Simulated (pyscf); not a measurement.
Elementary routes open to H₃C–CH=SiH₂ in the gas phase (singlet surface):
A. H₂C=CH–SiH₃ (C–H broken; H–Si formed)
B. silylene (SiH₂) [singlet] + ethylene (H₂C=CH₂) (C–Si, C–H broken; C–H formed)

Optimised with ωB97X-D3(BJ)/def2-SVP in PySCF. MP2 and CC: frozen core, UHF for open shells. ΔMP2 is the change of the MP2 total energy from the triple- to the quadruple-zeta basis.

**Question.** Rank the routes by free-energy barrier at 900 K, lowest first, for CCSD(T)/def2-TZVPP + ΔMP2(QZVPP) energies (ideal gas, 1 atm, RRHO with modes under 100 cm⁻¹ raised to 100, one conformer, R ln 2 for rigid chiral ones).

**Answer.** A (53.8 kcal/mol), B (54.4 kcal/mol)

At this level route A comes out ahead by only 0.7 kcal/mol, a near tie that doesn't settle which route is faster at 900 K. The most stable products are those of A (ΔG = -20.0 kcal/mol). At 298 K A also has the lower computed barrier. B: On the product side the descent ends in a bound adduct (not fully relaxed), 16.8 kcal/mol under the separated species and 37.1 kcal/mol under the saddle at ωB97X-D3(BJ)/def2-TZVP. Only these routes are compared; each barrier is that of the saddle found, and lower ones may exist. The restricted solution at the saddle of B is unstable towards spin polarisation, so biradical character is likely there and the single-reference barrier of B is less safe. The CCSD(T) − MP2 part came from the unnamed code, without density fitting, on the same reference. The largest closed-shell T1 diagnostic is 0.043, which may signal static correlation.
